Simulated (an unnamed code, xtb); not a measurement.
# Loss of CH4: C4H8O → C3H4O + CH4

Species: C4H8O `C=CCCO`, singlet; C3H4O (propargyl alcohol) `C#CCO`, singlet; CH4 (methane) `C`, singlet. 

Shapes, held fixed at every level: PBE0-D4/def2-TZVP. Flexible molecules stand in one conformer, not always the lowest. Programs: unnamed code, xtb 6.7.1. Electronic energies: no zero-point or thermal term.

(1) Estimate ΔE of this reaction.

## Answers

(1) The highest level, CCSD(T)/CBS estimate, gives ΔE = +142.0 kJ/mol; the levels span +123.3 to +161.0. The column of differences is taken from that level and isn't an error. No measured value is set beside it here. The CBS estimate extrapolates MP2 from def2-TZVPP and def2-QZVPP and adds CCSD(T) − MP2 in the triple-zeta set, cores frozen. Core time is wall time times threads, on shared x86 and Arm servers, and rough.

| level | kind | ΔE (kJ/mol) | less CCSD(T)/CBS estimate | core time (sum over the molecules) |
| --- | --- | --- | --- | --- |
| GFN1-xTB | semi-empirical | +123.3 | -18.7 | – |
| PBE0-D4/def2-TZVPP | global hybrid | +161.0 | +19.0 | 16 s |
| wB97M-V/def2-TZVPP | range-separated hybrid | +146.0 | +4.0 | 62 s |
| wB97X-V/def2-TZVPP | range-separated hybrid | +154.4 | +12.4 | 45 s |
| B2PLYP/def2-TZVPP | double hybrid | +126.7 | -15.3 | 36 s |
| MP2/def2-TZVPP | perturbation theory | +135.9 | -6.1 | – |
| CCSD(T)/def2-TZVPP | coupled cluster or CI | +140.9 | -1.1 | 14 min |
| CCSD/def2-TZVPP | coupled cluster or CI | +139.7 | -2.3 | – |
| CCSD(T)/CBS estimate | coupled cluster or CI | +142.0 | 0.0 | 16 min |

Run times: PBE0-D4/def2-TZVP vibrational analysis in the unnamed code (2 runs, 5 to 8 atoms), 1.7 to 42 s each on 2 to 4 threads. Each time covers all that its run computed. Some hosts were shared, so the times are rough. The unnamed code was a development build.
